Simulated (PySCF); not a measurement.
## Electronic absorption of C5H7N

C5H7N.
Bonds: C1–N2, N2–C3 (aromatic), C3–C4 (aromatic), C4–C5 (aromatic), C5–C6 (aromatic), N2–C6 (aromatic). Hydrogens: H7, H8, H9 on C1; H10 on C3; H11 on C4; H12 on C5; H13 on C6.

Computed with TDDFT PBE0/def2-SVPD, vertical, gas phase, core orbitals frozen in the response (PySCF 2.14.0, density-fitted response routines). Geometry: PBE0-D3(BJ)/def2-SVP; no solvent, vibrations or thermal averaging.

```json
{"state": "S1", "E (eV)": "5.74", "E (hartree)": "0.2111", "f": "0.0001", "main configurations (H = HOMO, L = LUMO)": "H→L (95%)"}
{"state": "S2", "E (eV)": "6.25", "E (hartree)": "0.2297", "f": "0.126", "main configurations (H = HOMO, L = LUMO)": "H→L+1 (92%)"}
{"state": "S3", "E (eV)": "6.38", "E (hartree)": "0.2343", "f": "0.028", "main configurations (H = HOMO, L = LUMO)": "H-1→L+1 (49%), H→L+4 (25%), H-1→L (20%)"}
{"state": "S4", "E (eV)": "6.42", "E (hartree)": "0.2358", "f": "0.018", "main configurations (H = HOMO, L = LUMO)": "H-1→L (76%), H-1→L+1 (17%)"}
{"state": "S5", "E (eV)": "6.56", "E (hartree)": "0.2413", "f": "0.0011", "main configurations (H = HOMO, L = LUMO)": "H→L+2 (96%)"}
{"state": "S6", "E (eV)": "6.70", "E (hartree)": "0.2462", "f": "0.030", "main configurations (H = HOMO, L = LUMO)": "H→L+3 (92%)"}
{"state": "S7", "E (eV)": "7.19", "E (hartree)": "0.2642", "f": "0.0084", "main configurations (H = HOMO, L = LUMO)": "H-1→L+2 (90%)"}
{"state": "S8", "E (eV)": "7.26", "E (hartree)": "0.2670", "f": "0.0039", "main configurations (H = HOMO, L = LUMO)": "H→L+5 (90%)"}
{"state": "S9", "E (eV)": "7.40", "E (hartree)": "0.2719", "f": "0.051", "main configurations (H = HOMO, L = LUMO)": "H→L+6 (77%), H→L+4 (11%)"}
{"state": "S10", "E (eV)": "7.45", "E (hartree)": "0.2736", "f": "0.0003", "main configurations (H = HOMO, L = LUMO)": "H-1→L+3 (97%)"}
```

Triplets, Tamm–Dancoff:

```json
{"state": "T1", "E (eV)": "4.28", "λ (nm)": "289.7", "main configurations (H = HOMO, L = LUMO)": "H→L+1 (90%)"}
{"state": "T2", "E (eV)": "5.21", "λ (nm)": "238.1", "main configurations (H = HOMO, L = LUMO)": "H-1→L+1 (78%), H→L+4 (15%)"}
{"state": "T3", "E (eV)": "5.68", "λ (nm)": "218.1", "main configurations (H = HOMO, L = LUMO)": "H→L (92%)"}
{"state": "T4", "E (eV)": "5.71", "λ (nm)": "217.0", "main configurations (H = HOMO, L = LUMO)": "H→L+4 (71%), H-1→L+1 (16%)"}
```

The lowest singlet comes at 216 nm (554 kJ/mol) in the ultraviolet; it is dark (f under 0.0005); its leading configuration is HOMO→LUMO (95%). The most intense listed level is S2 at 6.25 eV (198 nm, f = 0.126), 0.51 eV above S1. Löwdin shares by element: HOMO carbon 84% or more (atoms not listed hold the other 17%); LUMO carbon 34% or more, hydrogen 32% or more (atoms not listed hold the other 34%). The oscillator strengths of these states sum to 0.267; summed over the whole spectrum of an exact calculation they would give the number of electrons, 44 (Thomas–Reiche–Kuhn). Orbital energies (eV): HOMO-3 -10.51, HOMO-2 -10.45, HOMO-1 -6.73, HOMO -6.07, LUMO 0.73, LUMO+1 0.83, LUMO+2 1.62. Weighted by f, the mean energy of these states is 6.59 eV. The vertical ionisation energy (ΔSCF) is 8.08 eV, 0.63 eV above S10. Singlets were solved by full linear response, triplets in the Tamm–Dancoff approximation.

The TDDFT PBE0/def2-SVPD run behind this (13 atoms in its input) took 42 s on one thread of AMD EPYC 7B13, with a peak memory of 0.88 GiB. The host was shared, so the time is rough.
